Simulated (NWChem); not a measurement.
## Atomisation of acetic acid (C2H4O2)

```xyz
8

C      1.3546     0.3530     0.0000
C     -0.0705    -0.1387     0.0000
O     -0.9505     0.8870     0.0000
O     -0.4212    -1.2915     0.0000
H      2.0395    -0.5027     0.0000
H      1.5337     0.9818    -0.8857
H      1.5337     0.9818     0.8857
H     -1.8381     0.4890     0.0000
```
Charge 0, spin multiplicity 1.

Program: NWChem. All single points use one geometry, from B3LYP/def2-SVP, a minimum by its harmonic frequencies. It is one conformer; others weren't searched.

Basis set: def2-TZVP. The atomisation energy is electronic alone: no zero-point, thermal, spin-orbit or counterpoise terms. No value is extrapolated to the basis-set limit. Free atoms are single determinants with multiplicities C 3, O 3, H 2. Correlated methods freeze the same cores in atoms and molecule, 4 orbitals in all.

B3LYP has NWChem's definition, with VWN1-RPA local correlation. The stability of the SCF solutions was not checked. Open-shell Hartree-Fock references start from PBE0 orbitals.

### Question
One of these methods gave an atomisation energy of 826.9 kcal/mol. Which?
A. B3LYP
B. PBE
C. HF
D. MP2

### Answer
B, PBE. The others give 561.0 (HF), 794.5 (MP2), 796.3 (B3LYP).
